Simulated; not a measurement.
1T (CdI2-type) TaS2 (undistorted form, which takes a superstructure on cooling) was calculated with r²SCAN+rVV10 (plane waves, PAW).

Numerical settings: plane-wave cutoff 560 eV, 18×18×10 k mesh (along the axes of the cell as run), Fermi–Dirac smearing 0.05 eV, scalar-relativistic PAW data made under PBE.

Computed at the level's own relaxed cell.

What does this level give for the lattice parameter a and lattice parameter c?


* **lattice parameter a**: 3.367 Å
* **lattice parameter c**: 5.953 Å

The run finds no gap.

Spin–orbit coupling is not included; it can open a gap where bands touch, and shift volumes and moduli.

The computed numbers hold no vibrational or temperature effects.

The program is a quantum-chemistry and plane-wave code.
